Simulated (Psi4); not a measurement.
**CH3PSi (SMILES [SiH3]C#P): SCS-DLPNO-MP2/aug-cc-pVDZ (sfX2C, density fitting, density fitting for correlation, pno convergence normal)**

What is the energy difference between two shapes of CH3PSi at SCS-DLPNO-MP2/aug-cc-pVDZ (sfX2C, density fitting, density fitting for correlation, pno convergence normal)? 

The results are computed with Psi4 1.11.

2 further runs of the same task are left out: 1 that didn't finish, 1 set aside as unsound or not needed.

### 1 The molecule

CH3PSi has 6 atoms, charge 0, and is taken as a singlet. As SMILES, `[SiH3]C#P`. The coordinates come from a GFN2-xTB relaxation.

Bond lengths: Si1–C2 1.847 Å, C2–P3 1.561 Å, Si1–H4 1.465 Å, Si1–H5 1.465 Å, Si1–H6 1.465 Å. Angles: Si1–C2–P3 180.0°, C2–Si1–H4 108.0°, C2–Si1–H5 108.0°, C2–Si1–H6 108.0°, H4–Si1–H5 110.9°, H4–Si1–H6 110.9°, H5–Si1–H6 110.9°.

### 2 The energy at SCS-DLPNO-MP2/aug-cc-pVDZ (sfX2C, density fitting, density fitting for correlation, pno convergence normal)

The input, ch3psi.in:

```
memory 1600 MB

molecule {
  0 1
  Si    -0.73727665     0.86044900    -0.47071188
  C      1.36056502    -1.58765340     0.86836695
  P      3.13409188    -3.65682792     1.99882001
  H     -2.97652652    -0.40041407    -1.50112284
  H      0.65450664     2.18594069    -2.46374933
  H     -1.43537927     2.59850570     1.56839709
  units au
  symmetry c1
}

set {
  scf_type        df
  freeze_core     true
  pno_convergence normal
  relativistic    x2c
}

energy("scs-dlpno-mp2/aug-cc-pVDZ")
```

Started as:

```sh
$ psi4 ch3psi.in ch3psi.out -n 1
```

ch3psi.out:

```text
[...]
  Running in c1 symmetry.
[...]
  Nuclear repulsion =  112.336026396528624
[...]
  Multiplicity = 1
[...]
  Nalpha       = 19
  Nbeta        = 19
[...]
    Number of basis functions: 104
[...]
    WARNING: The X2C and Dirac Hamiltonians have substatially different eigenvalues!
             This is probably caused by the recontraction of the basis set.
[...]
   @DF-RHF iter   1:  -670.42763769192868   -7.80732e-01   3.40720e-03 ADIIS/DIIS
[...]
    Orbital Energies [Eh]
    ---------------------
    Doubly Occupied:
       1A    -80.207487     2A    -68.990126     3A    -11.275568
       4A     -7.544587     5A     -6.179760     6A     -5.406201
       7A     -5.405152     8A     -5.405152     9A     -4.263477
      10A     -4.262821    11A     -4.262820    12A     -0.961933
      13A     -0.769750    14A     -0.599947    15A     -0.505754
      16A     -0.505693    17A     -0.468151    18A     -0.373889
      19A     -0.373881
[...]
  @DF-RHF Final Energy:  -670.52309276001586
   => Energetics <=
    Nuclear Repulsion Energy =            112.3360263965286236
    One-Electron Energy =               -1150.1939433155775987
    Two-Electron Energy =                 367.3348241590330190
    Total Energy =                       -670.5230927600158566
[...]
 Multipole Moments:
 ------------------------------------------------------------------------------------
     Multipole            Electronic (a.u.)      Nuclear  (a.u.)        Total (a.u.)
 ------------------------------------------------------------------------------------
 L = 1.  Multiply by 2.5417464519 to convert [e a0] to [Debye]
 Dipole X            :          4.5121307           -4.6169329           -0.1048022
 Dipole Y            :         -5.2643181            5.3869126            0.1225945
 Dipole Z            :          2.8768395           -2.9445093           -0.0676698
 Magnitude           :                                                    0.1749060
[...]
  @LMP2 iter   5:  -0.364090197474 -1.132e-07  6.957e-07
[...]
```

Run time: 2.1 s. Hardware: 1 thread of AMD EPYC 9B45 (Zen 5), shared host; peak memory 0.3 GiB.

### 3 The distorted shape, same level

The input, run.py:

```python
import psi4

psi4.set_memory('1600 MB')
psi4.set_num_threads(1)
psi4.set_output_file('run.log', False)

mol = psi4.geometry("""
0 1
Si    -0.310458     0.409105    -0.201109
C      0.781802    -0.786653     0.520870
P      1.726776    -1.995841     1.028101
H     -1.606735    -0.186363    -0.863778
H      0.429576     1.268207    -1.273013
H     -0.728479     1.341926     0.902526
symmetry c1
""")

psi4.set_options(dict(reference='rhf', scf_type='df', freeze_core=True, pno_convergence='normal', relativistic='x2c'))

energy_value = psi4.energy("scs-dlpno-mp2/aug-cc-pVDZ")
print(f'total energy {energy_value:.8f} hartree = {energy_value * 27.211386:.5f} eV')
```

Started as:

```sh
$ python run.py
```

run.log:

```text
[...]
  Running in c1 symmetry.
[...]
  Nuclear repulsion =  111.561079444517318
[...]
  Multiplicity = 1
[...]
  Nalpha       = 19
  Nbeta        = 19
[...]
    Number of basis functions: 104
[...]
    WARNING: The X2C and Dirac Hamiltonians have substatially different eigenvalues!
             This is probably caused by the recontraction of the basis set.
[...]
   @DF-RHF iter   1:  -670.40317848945938   -8.42909e-01   3.54860e-03 DIIS/ADIIS
[...]
    Orbital Energies [Eh]
    ---------------------
    Doubly Occupied:
       1A    -80.230128     2A    -69.001116     3A    -11.289507
       4A     -7.563191     5A     -6.187233     6A     -5.424251
       7A     -5.424022     8A     -5.423947     9A     -4.271697
      10A     -4.270321    11A     -4.270075    12A     -0.961254
      13A     -0.770583    14A     -0.602891    15A     -0.490616
      16A     -0.484361    17A     -0.478535    18A     -0.372807
      19A     -0.371327
[...]
  @DF-RHF Final Energy:  -670.50686585436051
   => Energetics <=
    Nuclear Repulsion Energy =            111.5610794445173184
    One-Electron Energy =               -1148.3601625535302446
    Two-Electron Energy =                 366.2922172546523711
    Total Energy =                       -670.5068658543605125
[...]
 Multipole Moments:
 ------------------------------------------------------------------------------------
     Multipole            Electronic (a.u.)      Nuclear  (a.u.)        Total (a.u.)
 ------------------------------------------------------------------------------------
 L = 1.  Multiply by 2.5417464519 to convert [e a0] to [Debye]
 Dipole X            :          4.8000379           -4.7342752            0.0657626
 Dipole Y            :         -5.7875713            5.6019467           -0.1856245
 Dipole Z            :          2.9182761           -2.9153485            0.0029277
 Magnitude           :                                                    0.1969512
[...]
  @LMP2 iter   5:  -0.372791310448 -1.468e-07  7.595e-07
[...]
```

On the terminal:

```text
total energy -670.88014404 hartree = -18255.57856 eV
```

It took 2.1 s on 1 thread of AMD EPYC 9B45 (Zen 5), shared host; peak memory 0.3 GiB.

### 4 Results

At SCS-DLPNO-MP2/aug-cc-pVDZ (sfX2C, density fitting, density fitting for correlation, pno convergence normal), 11 core orbitals frozen:

```
                                                     quantity          value
                                    first shape: total energy  -670.88824 Eh
             first shape: HOMO energy (Hartree–Fock orbitals)      -10.17 eV
             first shape: LUMO energy (Hartree–Fock orbitals)        1.08 eV
           first shape: HOMO–LUMO gap (Hartree–Fock orbitals)       11.25 eV
    first shape: correlation energy (11 core orbitals frozen)     -365.2 mEh
                                distorted shape: total energy  -670.88014 Eh
         distorted shape: HOMO energy (Hartree–Fock orbitals)      -10.10 eV
         distorted shape: LUMO energy (Hartree–Fock orbitals)        0.81 eV
       distorted shape: HOMO–LUMO gap (Hartree–Fock orbitals)       10.92 eV
distorted shape: correlation energy (11 core orbitals frozen)     -373.3 mEh
                       energy change with the atoms displaced       0.220 eV
```

**Reading.** With the atoms displaced the energy rises by 0.22 eV (21.3 kJ/mol). The first shape isn't relaxed at this level, so the change isn't measured from a minimum.
